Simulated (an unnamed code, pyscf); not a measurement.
H₂N–SiH: [singlet] + hydrogen chloride (HCl) → :HSi–Cl [singlet] + ammonia (NH₃), a four-centre exchange on the singlet surface: N–Si, Cl–H broken, Cl–Si, H–N formed. PySCF, gas phase, ωB97X-D3(BJ)/def2-SVP geometries. Wave-function energies: unnamed code, frozen core, RHF or UHF references. In kcal/mol, from the separated reactants.

Cost: rough CPU time of the saddle's run relative to CCSD(T)/cc-pV(D+d)Z, from one job on a shared machine, with the HF step and its search for lower states.

```json
[
 {"level": "PBE/def2-TZVP", "barrier": "-1.04", "reaction energy": "-2.65", "cost": "–"},
 {"level": "M06-2X/def2-TZVP", "barrier": "2.26", "reaction energy": "-2.25", "cost": "–"},
 {"level": "CCSD(T)/cc-pV(D+d)Z", "barrier": "6.24", "reaction energy": "0.00", "cost": "1"},
 {"level": "CCSDT(Q)/cc-pV(D+d)Z", "barrier": "___", "reaction energy": "___", "cost": "200"},
 {"level": "CCSD(T)/cc-pV(T+d)Z", "barrier": "5.28", "reaction energy": "-0.85", "cost": "9"},
 {"level": "CCSD(T)/cc-pV(Q+d)Z", "barrier": "___", "reaction energy": "-1.62", "cost": "–"}
]
```

Problem. Some entries are withheld; supply them.

Solution. 
- CCSDT(Q)/cc-pV(D+d)Z, barrier: 6.14
- CCSDT(Q)/cc-pV(D+d)Z, reaction energy: +0.03
- CCSD(T)/cc-pV(Q+d)Z, barrier: 4.82

In cc-pV(D+d)Z, going from CCSD(T) to CCSDT(Q) shifts the barrier by -0.10 and the reaction energy by +0.03 kcal/mol. With HF in the quadruple-zeta basis and the correlation energy extrapolated as X⁻³ from X = 3, 4, CCSD(T) gives 4.09 and -2.17; adding the double-zeta shift gives ΔE‡ = 3.99 and ΔE = -2.13 kcal/mol, without core correlation, relativity or geometry relaxation at these levels. On the product side the descent ends in an adduct with a N–Si contact, 29.56 kcal/mol under the separated species and 33.96 kcal/mol under the saddle at ωB97X-D3(BJ)/def2-TZVP. At PBE the saddle lies under the separated reactants, which points to a path from their complex (located at ωB97X-D3(BJ) alone). What is counted as broken (N–Si) persists as a longer contact in the product adduct; parting that adduct is a step of its own. At ωB97X-D3(BJ) the barrier from the zero used here is 1.17 kcal/mol. One saddle was located; it need not be the lowest between these sides.
